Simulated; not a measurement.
Zinc-blende GaSb, treated with PBE (plane waves, PAW).

The same calculation (at the measured cell, 28.315 Å³/atom) with different numerical settings:

| run | k mesh | TO(Γ) frequency (cm⁻¹) | rough time |
|---|---|---|---|
| 1 | 4×4×4 | 228.7 | 20 core-s |
| 2 | 6×6×6 | 227.0 | 40 core-s |
| 3 | 8×8×8 | 226.6 | 80 core-s |
| 4 | 12×12×12 | 226.4 | 4 core-min |
| 5 | 16×16×16 | 226.3 | 7 core-min |
| 6 | 20×20×20 | 226.2 | 20 core-min |

In the column zone-centre TO phonon frequency the first row differs from the last by +2.5 and the next to last by less than 0.1 (before rounding).

The last row is no converged limit: other settings stay fixed.

The program is an electronic-structure code.
